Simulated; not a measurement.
Geometry (Å), basis cc-pVTZ:
```xyz
4

C     -0.00765     0.00466    -0.11017
O      0.06716    -0.04072     1.10547
O      0.01590    -0.01201    -1.23172
H     -0.61861     0.39384     1.67104
```

Output of a run of the program:

```
Functional definition: PBE
integrals: 0.05 GiB planned
633 factors; integrals over basis functions are off by at most 1.2e-3 eV
mean field: 0.28 GiB planned
mean field evaluation 1: about -5122.0420 eV, gradient 9.4e1 eV
mean field evaluation 2: about -5122.0339 eV, gradient 9.4e1 eV
mean field evaluation 4: about -5129.6571 eV, gradient 5.0e1 eV
mean field evaluation 8: about -5134.3340 eV, gradient 1.9e-1 eV
mean field evaluation 16: about -5134.3306 eV, gradient 2.6e-5 eV
mean field -5134.33062633 eV, -188.6831703432 hartree, gradient 5.1e-6 eV, S^2 0.000000; 0 other end points of the search recorded, 0 dependent functions left out
3 core orbitals not correlated
reference -5112.68055183 eV, -187.8875447803 hartree; 8, 8 occupied and 93, 93 virtual orbitals, 633 factors
Total energy: -5137.10042840 eV, -188.7849586920 hartree
```

**Question.** Write an input that produces this run.

**Answer.** This is not unique; one that fits is 
Input:
```yaml
crystal:
  periodic: [false, false, false]
  atoms:
    - {symbol: C, position_ang: [-0.00765201, 0.00466428, -0.11016720]}
    - {symbol: O, position_ang: [0.06716463, -0.04072056, 1.10546523]}
    - {symbol: O, position_ang: [0.01590056, -0.01200809, -1.23171942]}
    - {symbol: H, position_ang: [-0.61860949, 0.39384354, 1.67103665]}
basis:
  gaussian:
    orbitals: cc-pVTZ
hamiltonian:
  xc: pbe
total_charge: 1
magnetization: {spin_polarized: false}
correlation: {method: rpa, electrons: outside_noble_gas}
```
